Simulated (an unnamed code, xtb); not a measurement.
Species: NH (charge 0, singlet). This is an excited singlet: at this geometry the triplet lies 1.85 eV lower at CCSD(T)/CBS(aug-cc-pVTZ,aug-cc-pVQZ). SMILES: [NH]

Atoms: N1, H2. Bonds: N1-H2.

Optimised bond lengths (Å) and angles (degrees) at several levels: GFN-FF with xtb; GFN1-xTB with xtb; GFN2-xTB with xtb; SVWN5/def2-TZVP with the unnamed code; r2SCAN/def2-TZVP with the unnamed code.

| coordinate | GFN-FF | GFN1-xTB | GFN2-xTB | SVWN5/def2-TZVP | r2SCAN/def2-TZVP |
|---|---|---|---|---|---|
| N1-H2 | 0.972 | 1.033 | 1.024 | 1.054 | 1.040 |
